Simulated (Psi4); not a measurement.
**BH2Cl (SMILES BCl): CCSD(T)/def2-TZVP (ints tolerance 1e-08, sweep point 4)**

What is the vertical ionisation energy of BH2Cl at CCSD(T)/def2-TZVP (ints tolerance 1e-08, sweep point 4)? Input form: a Python script.

Program for the calculation: Psi4 1.11.

4 further runs of the same task are left out: 2 that didn't finish, 2 set aside as unsound or not needed.

## 1. The molecule

The species is BH2Cl (4 atoms), meant as a singlet with charge 0. SMILES: `BCl`. Geometry: relaxed at PBE0-D4/def2-TZVP.

Bond lengths: B1–Cl2 1.733 Å, B1–H3 1.190 Å, B1–H4 1.190 Å. Angles: Cl2–B1–H3 118.1°, Cl2–B1–H4 118.1°, H3–B1–H4 123.7°.

## 2. The energy at CCSD(T)/def2-TZVP (ints tolerance 1e-08, sweep point 4)

run.py reads:

```python
import psi4

psi4.set_memory(1600000000)
psi4.set_num_threads(1)
psi4.core.set_output_file('output.dat', False)

mol = psi4.geometry("""
0 1
B     -0.22053104     0.04100706    -0.14229638
Cl     2.57947616    -0.74700874     1.36287048
H     -2.09041504    -1.05730177     0.45429016
H     -0.16365028     1.64935296    -1.71322570
units bohr
symmetry c1
""")

psi4.set_options({
    'basis': 'def2-TZVP',
    'puream': True,
    'scf_type': 'direct',
    'num_frozen_docc': 6,
    'ints_tolerance': 1e-08,
    'maxiter': 60,
})

E = psi4.energy('ccsd(t)')
print('E =', round(E, 9))
```

Command:

```sh
python run.py
```

output.dat:

```text
[...]
  Running in c1 symmetry.
[...]
  Nuclear repulsion =   37.783015980830257
[...]
  Multiplicity = 1
[...]
  Nalpha       = 12
  Nbeta        = 12
[...]
    Number of basis functions: 80
[...]
   @DF-RHF iter   1:  -485.37725799869145   -5.40882e-01   1.96861e-03 ADIIS/DIIS
[...]
   @RHF iter  15:  -485.39000794800376   -5.11591e-12   7.27668e-09 DIIS
[...]
    Orbital Energies [Eh]
    ---------------------
    Doubly Occupied:
       1A   -104.836739     2A    -10.566914     3A     -8.033611
       4A     -8.032758     5A     -8.032370     6A     -7.663904
       7A     -1.118525     8A     -0.706906     9A     -0.566365
      10A     -0.543270    11A     -0.488173    12A     -0.439372
[...]
  @RHF Final Energy:  -485.39000794800376
   => Energetics <=
    Nuclear Repulsion Energy =             37.7830159808302568
    One-Electron Energy =                -744.2882324898218940
    Two-Electron Energy =                 221.1152085609879521
    Total Energy =                       -485.3900079480036993
[...]
 Multipole Moments:
 ------------------------------------------------------------------------------------
     Multipole            Electronic (a.u.)      Nuclear  (a.u.)        Total (a.u.)
 ------------------------------------------------------------------------------------
 L = 1.  Multiply by 2.5417464519 to convert [e a0] to [Debye]
 Dipole X            :          1.9659821           -2.2620037           -0.2960216
 Dipole Y            :         -0.5531494            0.6365030            0.0833536
 Dipole Z            :          1.0566553           -1.2158337           -0.1591783
 Magnitude           :                                                    0.3462865
[...]
      * MP2 total energy                      = -485.676156525433896
[...]
      * CCSD total energy                     = -485.708138903247345
[...]
      * CCSD(T) total energy                  = -485.720319536393788
```

On the terminal:

```text
E = -485.720319536
```

It took 9.6 s on 1 thread of Intel Xeon 6975P-C (Granite Rapids), shared host; peak memory 0.53 GiB.

## 3. The doublet cation, same level

calc.py reads:

```python
import psi4

psi4.set_memory(1600000000)
psi4.set_num_threads(1)
psi4.core.set_output_file('bclh2.out', False)

mol = psi4.geometry("""
1 2
B     -0.22053104     0.04100706    -0.14229638
Cl     2.57947616    -0.74700874     1.36287048
H     -2.09041504    -1.05730177     0.45429016
H     -0.16365028     1.64935296    -1.71322570
units bohr
symmetry c1
""")

options = {'basis': 'def2-TZVP', 'reference': 'uhf', 'puream': True, 'scf_type': 'direct', 'num_frozen_docc': 6, 'ints_tolerance': 1e-08, 'maxiter': 150}
psi4.set_options(options)

E, wfn = psi4.energy('ccsd(t)', molecule=mol, return_wfn=True)
print('E =', round(E, 9))
```

Command:

```sh
python calc.py
```

bclh2.out:

```text
[...]
  Running in c1 symmetry.
[...]
  Nuclear repulsion =   37.783015980830257
[...]
  Multiplicity = 2
[...]
  Nalpha       = 12
  Nbeta        = 11
[...]
    Number of basis functions: 80
[...]
   @DF-UHF iter   1:  -484.93950900180539   -1.03133e-01   2.52985e-03 ADIIS/DIIS
[...]
   @UHF iter  21:  -484.99684853840643   -6.42331e-12   9.66162e-09 DIIS
[...]
   @S^2 Observed:                7.652324597E-01
[...]
    Orbital Energies [Eh]
    ---------------------
    Alpha Occupied:
       1A   -105.242481     2A    -10.966665     3A     -8.451432
       4A     -8.428664     5A     -8.427971     6A     -7.931908
       7A     -1.509603     8A     -1.006830     9A     -0.926891
      10A     -0.846100    11A     -0.839963    12A     -0.769887
    Alpha Virtual:
      13A     -0.171423    14A     -0.063885    15A     -0.041627
      16A     -0.011901    17A      0.008969    18A      0.039184
      19A      0.059681    20A      0.065596    21A      0.161982
      22A      0.172809    23A      0.184744    24A      0.239612
      25A      0.239688    26A      0.290776    27A      0.368794
[...]
  @UHF Final Energy:  -484.99684853840643
   => Energetics <=
    Nuclear Repulsion Energy =             37.7830159808302568
    One-Electron Energy =                -736.0404228719235107
    Two-Electron Energy =                 213.2605583526868713
    Total Energy =                       -484.9968485384064252
  UHF NO Occupations:
  HONO-2 :   10  A 1.9977598
  HONO-1 :   11  A 1.9957299
[...]
 Multipole Moments:
 ------------------------------------------------------------------------------------
     Multipole            Electronic (a.u.)      Nuclear  (a.u.)        Total (a.u.)
 ------------------------------------------------------------------------------------
 L = 1.  Multiply by 2.5417464519 to convert [e a0] to [Debye]
 Dipole X            :          1.7983304           -2.2620037           -0.4636733
 Dipole Y            :         -0.5060162            0.6365030            0.1304868
 Dipole Z            :          0.9665839           -1.2158337           -0.2492498
 Magnitude           :                                                    0.5423515
[...]
      * MP2 total energy                      = -485.244960996716543
[...]
      * CCSD total energy                     = -485.286804608833847
[...]
      * CCSD(T) total energy                     = -485.298596203180750
```

The script printed:

```text
E = -485.298596203
```

Run time: 21 s. Hardware: 1 thread of Intel Xeon 6975P-C (Granite Rapids), shared host; peak memory 0.55 GiB.

## 4. What came out

At CCSD(T)/def2-TZVP (ints tolerance 1e-08, sweep point 4), 6 core orbitals frozen:

| quantity | value |
| --- | --- |
| singlet BH2Cl: total energy | -485.72032 Eh |
| singlet BH2Cl: HOMO energy (Hartree–Fock orbitals) | -11.96 eV |
| singlet BH2Cl: LUMO energy (Hartree–Fock orbitals) | 1.71 eV |
| singlet BH2Cl: HOMO–LUMO gap (Hartree–Fock orbitals) | 13.67 eV |
| singlet BH2Cl: correlation energy (6 core orbitals frozen) | -330.3 mEh |
| singlet BH2Cl: (T) correction | -12.18 mEh |
| singlet BH2Cl: T1 diagnostic | 0.012 |
| doublet cation: total energy | -485.29860 Eh |
| doublet cation: HOMO energy (Hartree–Fock orbitals) (highest over α and β) | -20.95 eV |
| doublet cation: LUMO energy (Hartree–Fock orbitals) (lowest over α and β) | -9.41 eV |
| doublet cation: correlation energy (6 core orbitals frozen) | -301.7 mEh |
| doublet cation: (T) correction | -11.79 mEh |
| doublet cation: ⟨S²⟩ of the reference determinant | 0.765 |
| doublet cation: T1 diagnostic | 0.062 |
| vertical ionisation energy (to the doublet cation) | 11.476 eV |

**Reading.** The vertical ionisation energy comes to 11.48 eV (265 kcal/mol). The triples (singlet BH2Cl) make up 3.7 % of the correlation energy. The T1 diagnostic (doublet cation) of 0.062 is above the customary mark for such species, so a single reference may not serve. The triples (doublet cation) make up 3.9 % of the correlation energy.
